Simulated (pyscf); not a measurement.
Routes from •O–Si(OH)(F)–F + H₂O

Candidate steps break at most two bonds and form at most two. Each was searched with GFN2-xTB (tblite) first. PySCF, gas phase, ωB97X-D3(BJ)/def2-SVP geometries. Energies: ωB97M-D3(BJ)/def2-TZVP, eV, from the separated reactants, doublet surface; ΔG‡ with ideal gas, 1 atm, RRHO with modes under 100 cm⁻¹ raised to 100, one conformer, R ln 2 for chiral ones without a mode under 150 cm⁻¹.

| products | type | ΔE‡ | ΔE | ΔG‡ 298 K | ΔG‡ 900 K | ν‡ (cm⁻¹) |
|---|---|---|---|---|---|---|
| HO–Si(OH)(F)–F + OH• | hydrogen abstraction | 0.08 | -0.25 | 0.46 | 1.40 | 1647i |
| •O–Si(OH)(OH)–F + HF | concerted two-bond exchange | 0.76 | +0.36 | 1.25 | 2.31 | 813i |

Row 1: On the reactant side the descent ends in an adduct with a O–Si contact, 0.39 eV under the separated species and 0.46 eV under the saddle at ωB97X-D3(BJ)/def2-TZVP. On the product side the descent ends in a complex, 0.34 eV under the separated species and 0.66 eV under the saddle at ωB97X-D3(BJ)/def2-TZVP. Row 2: On the reactant side the descent ends in an adduct with a O–Si contact, 0.08 eV over the separated species and 0.68 eV under the saddle at ωB97X-D3(BJ)/def2-TZVP. On the product side the descent ends in a bound adduct (not fully relaxed), 0.39 eV under the separated species and 0.80 eV under the saddle at ωB97X-D3(BJ)/def2-TZVP. 

Plain bond fissions and candidates not yet searched are not listed, and one of them may be faster. Each barrier is that of the saddle found; lower ones may exist. Left out: orbital degeneracy and the spin-orbit lowering of OH.
